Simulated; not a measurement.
Reaction: BNH4 (SMILES NB) → BH2 (SMILES [BH2], doublet) + NH2 (SMILES [NH2], doublet) (the B-N bond breaks)
Each species at its own B3LYP-D3(BJ)/def2-TZVP minimum.

Property: bond dissociation energy (enthalpy at 298 K, B3LYP-D3(BJ) rigid-rotor harmonic-oscillator terms), in kcal/mol. UHF or UKS for unpaired electrons; spin-orbit terms are left out. CBS(X,Y): correlation extrapolated as X^-3, Hartree-Fock from the larger set (Q,5: extrapolated as (X+1)exp(-9√X)). A bracket is a step between two methods taken in the basis named. The functionals are non-relativistic, so their misses hold any scalar relativity. Double hybrids freeze cores in their MP2 part. '+ core + X2C': CCSD(T) terms for core correlation (cc-pwCVTZ) and scalar relativity (cc-pVTZ-DK).

CCSD(T)/CBS(cc-pVQZ,cc-pV5Z) + [CCSDT(Q) - CCSD(T)]/cc-pVTZ + [CCSDTQ - CCSDT(Q)]/cc-pVDZ + core + X2C gives 141.7 kcal/mol.

Task: How far off this value is PBE/def2-TZVPD, in which direction, and which of these levels come nearer: r2SCAN/def2-TZVPD, PBE0/def2-TZVPD, wB97M-V/def2-TZVPD, B2PLYP/def2-TZVPD, CCSD(T)/CBS(cc-pVQZ,cc-pV5Z) + core + X2C?

Result: PBE gives 141.3 kcal/mol, 0.4 kcal/mol below it. Differences of the others: r2SCAN/def2-TZVPD -6.2; PBE0/def2-TZVPD -2.7; wB97M-V/def2-TZVPD 1.6; B2PLYP/def2-TZVPD -2.7; CCSD(T)/CBS(cc-pVQZ,cc-pV5Z) + core + X2C 0.1 kcal/mol. Nearer than PBE: CCSD(T)/CBS(cc-pVQZ,cc-pV5Z) + core + X2C.
